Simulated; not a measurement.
# Cost against result

The pair of CH4O (SMILES CO, atoms 1–6) and CO (SMILES [C-]#[O+], atoms 7–8), both closed shells, in one local arrangement (a lower one may exist), relaxed at PBE0-D4/def2-TZVP:

```
8
angstrom
C -0.0110 -0.1949 -1.3139
O -0.3899 -1.0639 -0.2753
H -0.2808 -0.6756 -2.2552
H 1.0701 -0.0046 -1.3287
H -0.5328 0.7699 -1.2655
H -0.1689 -0.6468 0.5623
C 0.1269 0.6107 2.4636
O 0.1862 1.2051 3.4127
```

Interaction energies are counterpoise-corrected; the time is that of the whole pair.

Program: an electronic-structure code. Basis: as named in each row. Cores are frozen in the correlated methods. B3LYP uses VWN-RPA correlation. Extrapolation: Hartree–Fock as exp(−7.88 √X), correlation as X^−2.97.

Times are rough, for one single point on 4 threads of a shared host (Intel Xeon Platinum 8488C).

The estimate by CCSD(T) at an estimated basis limit (MP2 extrapolated from triple and quadruple zeta, plus CCSD(T) − MP2 in triple zeta) is -8.1 kJ/mol.

```tsv
method	basis	time (s)	interaction energy (kJ/mol)	method less estimate
HF	STO-3G	under 1	-1.3	6.8
PBE-D4	STO-3G	under 1	-11.9	-3.9
SPW92	def2-SVP	under 1	-16.0	-7.9
B3LYP-D4	6-31G	under 1	-11.1	-3.0
PBE-D4	def2-SVP	under 1	-10.6	-2.6
PBE0-D4	def2-SVP	under 1	-9.2	-1.1
revPBE-D4	def2-TZVPPD	1	-7.3	0.7
PBE-D4	def2-TZVPPD	1	-10.4	-2.3
BLYP-D4	def2-TZVPPD	2	-7.9	0.2
wB97M-V	def2-SVP	2	-8.0	0.0
PBE0-D4	def2-TZVPPD	2	-9.1	-1.0
HSE06-D4	def2-TZVPPD	2	-9.1	-1.1
CCSD(T)	def2-SVP	2	-4.6	3.5
r2SCAN-D4	def2-TZVPPD	2	-7.8	0.3
B3LYP-D4	def2-TZVPPD	2	-8.1	0.0
B2PLYP	def2-TZVPPD	4	-6.6	1.4
B97M-V	def2-TZVPPD	4	-8.4	-0.4
wB97X-V	def2-TZVPPD	4	-8.0	0.1
wB97M-V	def2-TZVPPD	4	-7.6	0.4
MP2	def2-QZVPPD	15	-8.4	-0.4
CCSD(T)	def2-TZVPPD	61	-7.4	0.6
```

T1 diagnostic: at most 0.020.
